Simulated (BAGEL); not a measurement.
# AlH (SMILES [AlH]) at HF/def2-TZVPPD (density fitting with cc-pvqz-jkfit)

Aim: the energy change on altering one bond length of AlH at HF/def2-TZVPPD (density fitting with cc-pvqz-jkfit), from 2 runs. 

The calculation is run with BAGEL 1.2.2.

4 further runs of the same task are left out: 4 set aside as unsound or not needed.

### Step 1. The system as given

AlH has 2 atoms, charge 0, and is taken as a singlet. As SMILES, `[AlH]`. The shape is that of a PBE0-D4/def2-TZVP optimisation.

Bond lengths: Al1–H2 1.665 Å.

### Step 2. The energy at HF/def2-TZVPPD (density fitting with cc-pvqz-jkfit)

Contents of calc.json:

```json
{ "bagel" : [

{
  "title" : "molecule",
  "basis" : "def2-tzvppd.json",
  "df_basis" : "cc-pvqz-jkfit",
  "angstrom" : "true",
  "geometry" : [
    { "atom" : "Al", "xyz" : [    0.000000,    0.000000,   -0.025640 ] },
    { "atom" : "H", "xyz" : [    0.000000,    0.000000,    1.639110 ] }
  ]
},
{ "title" : "hf" },
{ "title" : "print", "file" : "orbitals.molden", "orbitals" : "true" }

]}
```

The basis set def2-TZVPPD is read from a file made from the Basis Set Exchange's data (not shown).

Run with:

```bash
$ BAGEL_NUM_THREADS=1 BAGEL calc.json > calc.out
```

Log:

```text
* using 1 threads per process

  ===============================================================
  ===============================================================

  *** Geometry ***

  { "atom" : "Al", "xyz" : [      0.000000,      0.000000,     -0.048453 ] },
  { "atom" : "H", "xyz" : [      0.000000,      0.000000,      3.097469 ] },

  Number of auxiliary basis functions:      199

  Since a DF basis is specified, we compute 2- and 3-index integrals:
    o Being stored without compression. Storage requirement is 0.007 GB

  Number of basis functions:       65
  Number of electrons      :       14

    * METHOD: MOLECULE                             0.03

  *** RHF ***

  === Nuclear Repulsion ===
     4.1323344278

      * DIIS with orbital gradients will be used.

  === RHF iteration (def2-tzvppd.json) ===
      0       -242.44092742          0.00621732           0.00
      1       -242.45621106          0.00183381           0.00
      2       -242.45777885          0.00045074           0.00
      3       -242.45791197          0.00007062           0.00
      4       -242.45791755          0.00002390           0.00
      5       -242.45791824          0.00000565           0.00
      6       -242.45791828          0.00000071           0.00
      7       -242.45791828          0.00000010           0.00
      8       -242.45791828          0.00000002           0.00
      9       -242.45791828          0.00000000           0.00
    * SCF iteration converged.

    * Permanent dipole moment:
           (    0.000000,     0.000000,    -0.010289) a.u.

    * METHOD: HF                                   0.09

    * METHOD: PRINT                                0.01

  ===============================================================
```

Run time: 0.28 s. Hardware: 1 thread of Arm Neoverse V2, shared host.

### Step 3. The distorted shape

Contents of input.json:

```json
{ "bagel": [

{
  "title": "molecule",
  "basis": "def2-tzvppd.json",
  "df_basis": "cc-pvqz-jkfit",
  "angstrom": "true",
  "geometry": [
    { "atom": "Al", "xyz": [       0.000000,       0.000000,      -0.857990 ] },
    { "atom": "H", "xyz": [       0.000000,       0.000000,       1.639110 ] }
  ]
},

{
  "title": "hf"
},

{
  "title": "print",
  "file": "orbitals.molden",
  "orbitals": "true"
}

]}
```

The basis set def2-TZVPPD is read from a file made from the Basis Set Exchange's data (not shown).

Run with:

```bash
$ BAGEL_NUM_THREADS=1 BAGEL input.json > input.out
```

Log:

```text
* using 1 threads per process

  ===============================================================
  ===============================================================

  *** Geometry ***

  { "atom" : "Al", "xyz" : [      0.000000,      0.000000,     -1.621366 ] },
  { "atom" : "H", "xyz" : [      0.000000,      0.000000,      3.097469 ] },

  Number of auxiliary basis functions:      199

  Since a DF basis is specified, we compute 2- and 3-index integrals:
    o Being stored without compression. Storage requirement is 0.007 GB

  Number of basis functions:       65
  Number of electrons      :       14

    * METHOD: MOLECULE                             0.03

  *** RHF ***

  === Nuclear Repulsion ===
     2.7549171994

      * DIIS with orbital gradients will be used.

  === RHF iteration (def2-tzvppd.json) ===
      0       -242.36866775          0.00740718           0.00
      1       -242.40009235          0.00203957           0.00
      2       -242.40173842          0.00066023           0.00
      3       -242.40207785          0.00013620           0.00
      4       -242.40209475          0.00002475           0.00
      5       -242.40209543          0.00000509           0.00
      6       -242.40209550          0.00000139           0.00
      7       -242.40209550          0.00000018           0.00
      8       -242.40209550          0.00000002           0.00
      9       -242.40209550          0.00000001           0.00
    * SCF iteration converged.

    * Permanent dipole moment:
           (    0.000000,    -0.000000,     1.589795) a.u.

    * METHOD: HF                                   0.08

    * METHOD: PRINT                                0.01

  ===============================================================
```

It took 0.28 s on 1 thread of Arm Neoverse V2, shared host.

### Step 4. Outcome

At HF/def2-TZVPPD (density fitting with cc-pvqz-jkfit):

| quantity | value |
| --- | --- |
| first shape: total energy | -242.45792 Eh |
| first shape: dipole moment | 0.03 D |
| first shape: HOMO energy | -7.87 eV |
| first shape: LUMO energy | 0.82 eV |
| first shape: HOMO–LUMO gap | 8.69 eV |
| distorted shape: total energy | -242.40210 Eh |
| distorted shape: dipole moment | 4.04 D |
| distorted shape: HOMO energy | -7.66 eV |
| distorted shape: LUMO energy | 0.29 eV |
| distorted shape: HOMO–LUMO gap | 7.95 eV |
| energy change with the Al1–H2 bond stretched from 1.665 to 2.497 Å | 1.519 eV |

One bond (distorted shape) is far stretched, which a spin-restricted single reference describes badly; a broken-symmetry solution may lie lower. With the Al1–H2 bond stretched from 1.665 to 2.497 Å the energy rises by 1.52 eV (147 kJ/mol). The first shape isn't relaxed at this level, so the change isn't measured from a minimum. A restricted reference can't describe the breaking bond well at this length.
